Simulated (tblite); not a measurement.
C3H5O (doublet state).
Geometry (GFN2-xTB, Å), atoms numbered from 1 in this order:
```xyz
9
C3H5O angstrom
C     -1.1125    0.0123   -0.2709
C      0.3000   -0.3883   -0.2487
C      1.2865    0.2564    0.5299
O      2.4715   -0.0612    0.5595
H     -1.7490   -0.8246    0.0281
H     -1.4168    0.2709   -1.2886
H     -1.2996    0.8591    0.3856
H      0.6113   -1.2225   -0.8616
H      0.9222    1.1038    1.1415
```

Method: GFN2-xTB as coded in tblite; computed harmonic values from a numerical Hessian at the method's own geometry, unscaled. This tight-binding method is rough: wavenumbers can miss measured ones by several per cent, in bad cases by 10 to 20. One conformer, not necessarily the lowest. Open shells enter through the occupations alone, without spin polarisation, and single modes of such species can be off by tens of per cent.

Harmonic wavenumbers (cm⁻¹): 114.6, 190.4, 303.5, 553.9, 647.9, 839.3, 930.2, 957.2, 1149.8, 1183.0, 1328.2, 1372.8, 1409.0, 1430.5, 1466.1, 1580.6, 2771.8, 2943.1, 2972.5, 3039.1, 3081.7.

A = 43525, B = 4227, C = 3945 MHz; mass 57.034 u (most abundant isotopes); point group Cs, symmetry number 1; spin multiplicity 2.

Question: Zero-point energy?

Answer: ½Σν̃ = 15133 cm⁻¹ = 43.27 kcal/mol.

Question: Give the ideal-gas entropy at 273.15 K and 1 bar in the rigid-rotor, harmonic-oscillator model (classical rotation).

Answer: Translation 37.64, rotation 23.35, vibration 7.49, spin (R ln 2) 1.38: S = 69.9 cal/(mol K).

Question: And Cp and H(273.15 K) − H(0)?

Answer: Cp = 17.03 cal/(mol K), of which vibrations give 9.08 (their classical limit is 21 R = 41.7); H(273.15 K) − H(0) = 3.35 kcal/mol without the zero-point energy, 1.18 from vibrations.

Question: What must be added to the electronic energy to get the Gibbs energy at 273.15 K and 1 bar?

Answer: ZPE + [H(273.15 K) − H(0)] − T·S = 43.27 + 3.35 − 19.08 = 27.54 kcal/mol.

Question: Which modes carry the vibrational entropy at 273.15 K?

Answer: 114.6 cm⁻¹: 3.02; 190.4 cm⁻¹: 2.06; 303.5 cm⁻¹: 1.25; 553.9 cm⁻¹: 0.44; 647.9 cm⁻¹: 0.30; 839.3 cm⁻¹: 0.13 cal/(mol K); the other 15 give 0.28 together.

Hindered rotation and anharmonicity are outside this model. Other conformers, if any are populated, would add a mixing term that is left out.

The GFN2-xTB harmonic vibrations run behind this (9 atoms in its input) took 0.17 s on one thread of Arm Neoverse N1. The host was shared, so the time is rough.
